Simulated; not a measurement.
Born–Oppenheimer molecular dynamics of CH₇OSi (10 atoms, charge 0, multiplicity 2). It starts from a rough guess of a transition structure, not a stationary point.

Method: UKS PBE-D4/6-31G.

```
ensemble                      : NVE (velocity Verlet)
time step                     : 0.5 fs
steps asked                   : 150
starting velocities drawn for : 300 K
seed                          : 889098
```

Frames 2.5 fs apart, positions in Å.

Velocities at 30.0 fs (Å/ps):

```
H -25.81 51.58 -33.26
C 3.93 -5.87 10.49
O -2.70 1.59 -3.98
Si 1.21 -1.50 0.56
H -12.93 30.86 -23.21
H 1.89 2.15 29.62
H -11.69 3.52 -7.16
H 11.45 -23.23 -18.33
H -12.31 6.66 -4.80
H 11.77 14.74 -20.21
```

```xyz
10
Properties=species:S:1:pos:R:3 time_fs=30.0 energy_less_start_eV=-0.296 T=585
H -0.583 1.795 -2.097
C 0.410 -0.630 -1.155
O -0.464 -0.912 -0.069
Si -0.047 -0.015 1.652
H -1.014 2.399 -2.353
H 0.005 -0.904 -2.125
H 1.312 -0.129 -0.953
H -0.872 1.224 1.701
H 1.363 0.366 1.523
H -0.307 -0.968 2.756
10
Properties=species:S:1:pos:R:3 time_fs=32.5 energy_less_start_eV=-0.219 T=512
H -0.650 1.926 -2.181
C 0.416 -0.646 -1.126
O -0.469 -0.906 -0.076
Si -0.045 -0.020 1.650
H -1.044 2.473 -2.410
H 0.008 -0.902 -2.067
H 1.326 -0.098 -0.970
H -0.858 1.181 1.660
H 1.361 0.387 1.512
H -0.284 -0.947 2.722
10
Properties=species:S:1:pos:R:3 time_fs=35.0 energy_less_start_eV=-0.317 T=606
H -0.683 2.006 -2.244
C 0.419 -0.662 -1.093
O -0.472 -0.897 -0.075
Si -0.043 -0.027 1.641
H -1.108 2.598 -2.487
H -0.001 -0.911 -2.068
H 1.372 -0.053 -0.987
H -0.885 1.183 1.632
H 1.404 0.412 1.504
H -0.277 -0.975 2.736
10
Properties=species:S:1:pos:R:3 time_fs=37.5 energy_less_start_eV=-0.313 T=603
H -0.725 2.098 -2.312
C 0.427 -0.675 -1.063
O -0.474 -0.885 -0.063
Si -0.041 -0.035 1.627
H -1.160 2.708 -2.558
H 0.001 -0.918 -2.078
H 1.362 -0.043 -1.002
H -0.938 1.211 1.618
H 1.448 0.429 1.502
H -0.281 -1.028 2.778
10
Properties=species:S:1:pos:R:3 time_fs=40.0 energy_less_start_eV=-0.348 T=637
H -0.794 2.225 -2.394
C 0.439 -0.688 -1.045
O -0.475 -0.871 -0.040
Si -0.040 -0.044 1.609
H -1.185 2.780 -2.614
H 0.030 -0.915 -2.042
H 1.303 -0.061 -1.001
H -0.983 1.221 1.621
H 1.456 0.426 1.509
H -0.286 -1.063 2.796
10
Properties=species:S:1:pos:R:3 time_fs=42.5 energy_less_start_eV=-0.488 T=772
H -0.831 2.304 -2.457
C 0.449 -0.702 -1.035
O -0.476 -0.854 -0.008
Si -0.039 -0.053 1.588
H -1.241 2.899 -2.688
H 0.064 -0.916 -1.994
H 1.282 -0.047 -0.973
H -0.998 1.188 1.639
H 1.423 0.406 1.522
H -0.284 -1.059 2.767
10
Properties=species:S:1:pos:R:3 time_fs=45.0 energy_less_start_eV=-0.577 T=857
H -0.871 2.387 -2.521
C 0.457 -0.719 -1.026
O -0.474 -0.835 0.029
Si -0.041 -0.063 1.568
H -1.293 3.012 -2.760
H 0.068 -0.942 -2.004
H 1.311 0.004 -0.920
H -0.983 1.120 1.670
H 1.376 0.379 1.536
H -0.276 -1.024 2.699
10
Properties=species:S:1:pos:R:3 time_fs=47.5 energy_less_start_eV=-0.389 T=676
H -0.941 2.511 -2.600
C 0.467 -0.732 -1.014
O -0.471 -0.817 0.064
Si -0.044 -0.072 1.547
H -1.316 3.082 -2.816
H 0.058 -0.981 -2.034
H 1.312 0.027 -0.870
H -0.963 1.054 1.711
H 1.358 0.359 1.549
H -0.271 -0.995 2.634
10
Properties=species:S:1:pos:R:3 time_fs=50.0 energy_less_start_eV=-0.332 T=620
H -0.981 2.591 -2.663
C 0.477 -0.742 -1.002
O -0.465 -0.800 0.090
Si -0.047 -0.080 1.528
H -1.367 3.196 -2.888
H 0.065 -1.009 -2.005
H 1.266 -0.001 -0.843
H -0.967 1.034 1.763
H 1.386 0.356 1.557
H -0.274 -1.016 2.618
10
Properties=species:S:1:pos:R:3 time_fs=52.5 energy_less_start_eV=-0.193 T=487
H -1.020 2.667 -2.724
C 0.481 -0.753 -0.989
O -0.458 -0.789 0.103
Si -0.049 -0.086 1.514
H -1.419 3.311 -2.960
H 0.085 -1.030 -1.932
H 1.235 -0.032 -0.839
H -0.995 1.062 1.820
H 1.431 0.363 1.557
H -0.282 -1.079 2.644
10
Properties=species:S:1:pos:R:3 time_fs=55.0 energy_less_start_eV=-0.174 T=468
H -1.087 2.790 -2.802
C 0.478 -0.765 -0.969
O -0.451 -0.785 0.099
Si -0.050 -0.088 1.510
H -1.441 3.379 -3.015
H 0.084 -1.070 -1.904
H 1.273 -0.021 -0.852
H -1.014 1.098 1.870
H 1.453 0.366 1.549
H -0.284 -1.143 2.665
10
Properties=species:S:1:pos:R:3 time_fs=57.5 energy_less_start_eV=-0.263 T=554
H -1.131 2.871 -2.864
C 0.474 -0.775 -0.944
O -0.445 -0.786 0.080
Si -0.050 -0.087 1.517
H -1.488 3.488 -3.085
H 0.065 -1.129 -1.923
H 1.324 -0.017 -0.884
H -1.003 1.108 1.901
H 1.433 0.362 1.532
H -0.272 -1.173 2.648
```

Of the whole run (75 fs, mean temperature of the second half 647 K): The conserved energy stayed within 0.2 meV per atom of its start (net change 0.091 meV per atom), so the integration is sound. The system heated up, since it started high on the potential surface and ran downhill. A run of 0.075 ps of so small a system gives no equilibrium averages. Limits of this set-up: no polarisation functions.

Run time: 6.5 min on 1 CPU thread of a shared host.
